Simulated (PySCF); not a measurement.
## TDDFT excited states: C3H4O2

Compound: C₃H₄O₂.
SMILES: `C=COC=O`

Level of theory: TDDFT B3LYP/def2-SVPD, vertical, gas phase, core orbitals frozen in the response in PySCF. Geometry: GFN2-xTB, one conformer, isolated molecule. Torsions of this conformer, `[CH2:1]=[CH:2][O:3][CH:4]=[O:5]`: C1–C2–O3–C4 180°, C2–O3–C4–O5 0°.

Q: List the vertical singlet excitations with oscillator strengths and describe the spectrum.

A: 

```tsv
state	E (eV)	E (hartree)	f	|μ| (D)	symmetry	main configurations (H = HOMO, L = LUMO)
S1	5.66	0.2082	0.0014	0.26	–	H-1→L (92%)
S2	6.11	0.2245	0.302	3.61	A′	H→L (92%)
S3	7.24	0.2660	0.041	1.23	A″	H→L+2 (92%)
S4	7.48	0.2750	0.164	2.40	A′	H→L+1 (82%), H-2→L (11%)
S5	7.51	0.2759	0.0007	0.15	–	H-1→L+1 (91%)
S6	7.70	0.2831	0.0069	0.48	A″	H→L+3 (89%)
S7	7.91	0.2905	0.0003	0.09	–	H-3→L (95%)
S8	7.98	0.2931	0.0005	0.13	–	H→L+4 (93%)
```

Triplets, Tamm–Dancoff:

| state | E (eV) | λ (nm) | main configurations (H = HOMO, L = LUMO) |
| --- | --- | --- | --- |
| T1 | 4.24 | 292.7 | H→L (80%), H→L+1 (16%) |
| T2 | 5.16 | 240.4 | H-1→L (87%), H-1→L+1 (12%) |
| T3 | 5.70 | 217.4 | H→L+1 (65%), H-2→L (18%), H→L (14%) |

The lowest singlet lies at 5.66 eV (219 nm, ultraviolet) and is very weak; its leading configuration is HOMO-1→LUMO (92%). The strongest level in the table is S2 at 6.11 eV (203 nm, f = 0.302). Löwdin shares by element: HOMO carbon 64% or more, oxygen 24%; LUMO carbon 59%, oxygen 20% or more (atoms not listed hold the other 21%). Weighted by f, the mean energy of these states is 6.66 eV. Orbital energies (eV): HOMO-3 -10.41, HOMO-2 -10.38, HOMO-1 -8.44, HOMO -7.56, LUMO -1.09, LUMO+1 0.30, LUMO+2 0.65. Of the 8 states listed, 3 reach f = 0.01 and 1 stays under 0.0005. No computed singlet lies in the visible range (380 to 750 nm); the lowest, at 219 nm, stands 2.40 eV above its violet end (3.26 eV). Symmetry labels in Cs follow from the direction of the transition dipole and are given only for states with f of 0.002 or more. Singlets were solved by full linear response, triplets in the Tamm–Dancoff approximation.

On one thread of an Arm Neoverse V2, on a shared host, this took 8.5 s wall.
